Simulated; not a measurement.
A rate constant, worked out

An elementary step of SiPH7O, closed shell (SiPH₇O ([OH][SiH2][PH4]) → SiPH₅O ([OH][SiH2][PH2]) + H₂; H–P, H–P broken or loosened, H–H formed or tightened). The start structure is the reactant molecule, and the electronic barrier above it is 1.168 eV by CCSD(T) at an estimated basis limit (MP2 extrapolated from triple and quadruple zeta, plus CCSD(T) − MP2 in triple zeta). Computed with an electronic-structure code (basis: def2-TZVPP and def2-QZVPP); correlated methods freeze the cores. Extrapolation: Hartree–Fock as exp(−7.88 √X), correlation as X^−2.97. Harmonic wavenumbers at PBE0-D4/def2-TZVP, in cm⁻¹:

Start: 119, 157, 300, 337, 372, 508, 517, 537, 716, 778, 889, 938, 962, 1177, 1203, 1269, 1405, 1686, 1877, 2230, 2236, 2339, 2364, 3805.

Saddle: 1258i, 76, 192, 348, 414, 469, 596, 648, 699, 806, 858, 911, 938, 976, 989, 1049, 1145, 1188, 2199, 2229, 2239, 2342, 2554, 2757.

Task: Work out the transition-state-theory rate constant at 300 K from these numbers alone (harmonic vibrations; rotation, path degeneracy and anharmonicity left out), and the Wigner tunnelling factor. Use 1 cm⁻¹ = 1.2398 × 10⁻⁴ eV and k_B = 8.617 × 10⁻⁵ eV/K.

Result: Zero-point energies, half the sums: start 28721/2 cm⁻¹ = 1.7805 eV; saddle, real modes only, 26622/2 cm⁻¹ = 1.6504 eV.
Barrier with zero-point energy: 1.168 + 1.6504 − 1.7805 = 1.0379 eV.
k_BT = 0.02585 eV, so the barrier is 40.15 k_BT.
Vibrational partition functions from the zero-point level, ln q = −Σ ln(1 − exp(−hν/k_BT)): start 2.507, saddle 2.396.
k = (k_BT/h) exp(ln q‡ − ln q) exp(−E0/k_BT), with log₁₀(k_BT/h in s⁻¹) = 12.80: log₁₀ k = 12.80 + (-0.111 − 40.15)/2.3026 = -4.69, so k ≈ 2 × 10^(-5) s⁻¹.
Wigner factor: 1 + (hν‡/k_BT)²/24 = 1 + (6.03)²/24 = 2.52, too large for this simple formula to be trusted. A change of 1 kcal/mol (0.043 eV) in the barrier would change k by a factor of 5.4 at this temperature.

The T1 diagnostic stays at or below 0.019.

Labels in which every atom is bracketed show which atoms are joined, not bond orders.

For scale, one of the runs: CCSD(T)/def2-TZVPP, 213 basis functions, launched by `dft run in.yaml --threads 4 --pin off --events-out ev --progress --plain --max-ram 9574MiB`. Hardware: 4 CPU threads of an Arm Neoverse V1, shared host. Wall time 42 s; peak host memory 2.9 GiB.
